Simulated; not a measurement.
Ideal-gas functions of `[CH3][MgH]` at 400 K and 1 bar, from a frequency run at PBE0-D4/def2-TZVP.

Molar mass 40.35 g/mol, point group C3v (symmetry number 3), electronic degeneracy 1, moments of inertia 3.122, 51.828, 51.828 u Å². Harmonic wavenumbers (cm⁻¹, unscaled): 297, 297, 546, 569, 569, 1151, 1441, 1441, 1604, 3024, 3105, 3105.

Use S(trans) = R[1.5 ln M + 2.5 ln T − 1.1517]; rotational temperatures θ = 24.2544 K / I; S(rot) = R[ln(√π/σ · √(T³/θAθBθC)) + 1.5]; for each mode x = 1.438777 ν̃/T, S = R[x/(eˣ − 1) − ln(1 − e⁻ˣ)] and H = RT x/(eˣ − 1); 1 cm⁻¹ = 0.0119627 kJ/mol; R = 8.31446 J/(mol·K).

Q: By hand: the entropy, in J/(mol·K).

A: Translation 161.1. Rotation: θ = 7.7689, 0.468, 0.468 K, giving 80.6. Vibration, mode by mode: 8.15, 8.15, 3.92, 3.67, 3.67, 0.69, 0.29, 0.29, 0.18, 0.00, 0.00, 0.00, in all 29.0. Electronic 0.0. Sum 270.7 J/(mol·K).

Q: By hand: H − E and G − E in kJ/mol, counted from the electronic energy.

A: Zero-point energy ½ × 17149 × 0.0119627 = 102.6; thermal vibration 7.3; translation, rotation and pV give 4 RT = 13.3. H − E = 123.2 kJ/mol, and G − E = 123.2 − 400 × 270.7/1000 = 14.9 kJ/mol.

Vibration gives 11 % of the entropy.

Wall times of runs on this molecule (6 atoms): PBE0-D4/def2-TZVP relaxation, 2.3 s; PBE0-D4/def2-TZVP vibrational analysis, 11 s. They ran on 4 threads of Arm Neoverse V1. The hosts were shared with other jobs. The program was a development build.
